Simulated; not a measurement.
Rock-salt CsF, treated with HSE06 (PAW).

Numerical settings: plane-wave cutoff 460 eV, 8×8×8 k mesh, Fermi–Dirac smearing 0.01 eV, scalar-relativistic PAW data made under PBE.

The cell is scaled about its equilibrium volume:

```json
[
 {"V (Å³/atom)": "26.502", "P (GPa)": "1.33", "direct gap at Γ (eV)": "7.815", "smallest gap on the k mesh (eV)": "7.350"},
 {"V (Å³/atom)": "27.199", "P (GPa)": "0.62", "direct gap at Γ (eV)": "7.674", "smallest gap on the k mesh (eV)": "7.253"},
 {"V (Å³/atom)": "28.046", "P (GPa)": "-0.11", "direct gap at Γ (eV)": "7.512", "smallest gap on the k mesh (eV)": "7.140"},
 {"V (Å³/atom)": "28.594", "P (GPa)": "-0.52", "direct gap at Γ (eV)": "7.412", "smallest gap on the k mesh (eV)": "7.069"},
 {"V (Å³/atom)": "29.291", "P (GPa)": "-0.96", "direct gap at Γ (eV)": "7.291", "smallest gap on the k mesh (eV)": "6.982"}
]
```

The fundamental gap (7.16 eV at the equilibrium volume, on the SCF mesh) lies elsewhere than Γ–Γ.

Spin–orbit coupling is not included.
